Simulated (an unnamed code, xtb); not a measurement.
**Loss of C2H6: C4H8O → C2H2O + C2H6**

Species: C4H8O (3-buten-1-ol) `C=CCCO`, singlet; C2H2O (ethynol) `C#CO`, singlet; C2H6 (ethane) `CC`, singlet. 

Shapes, held fixed at every level: PBE0-D4/def2-TZVP. Flexible molecules stand in one conformer, not always the lowest. Programs: unnamed code, xtb 6.7.1. Electronic energies: no zero-point or thermal term.

```tsv
level	kind	ΔE (kJ/mol)	less CCSD(T)/CBS estimate	core time (sum over the molecules)
GFN0-xTB	semi-empirical	+22.4	-152.2	–
PBE-D4/def2-TZVPP	GGA	+172.8	-1.8	14 s
r2SCAN-D4/def2-TZVPP	meta-GGA	+176.3	+1.7	24 s
B3LYP-D4/def2-TZVPP	global hybrid	+165.1	-9.5	23 s
PBE0-D4/def2-TZVPP	global hybrid	+183.5	+8.9	14 s
wB97X-V/def2-TZVPP	range-separated hybrid	+180.9	+6.3	39 s
MP2/def2-TZVPP	perturbation theory	+168.2	-6.4	–
CCSD/def2-TZVPP	coupled cluster or CI	+170.8	-3.8	–
CCSD(T)/CBS estimate	coupled cluster or CI	+174.6	0.0	28 min
```

The highest level, CCSD(T)/CBS estimate, gives ΔE = +174.6 kJ/mol; the levels span +22.4 to +183.5. GFN0-xTB strays far from the other rows. The column of differences is taken from that level and isn't an error. No measured value is set beside it here. The CBS estimate extrapolates MP2 from def2-TZVPP and def2-QZVPP and adds CCSD(T) − MP2 in the triple-zeta set, cores frozen. Core time is wall time times threads, on shared x86 and Arm servers, and rough.

Timing: runs on 1 to 4 threads of various AMD EPYC, Arm Neoverse and Intel Xeon processors (where recorded). Some hosts were shared, so the times are rough. The unnamed code was a development build.
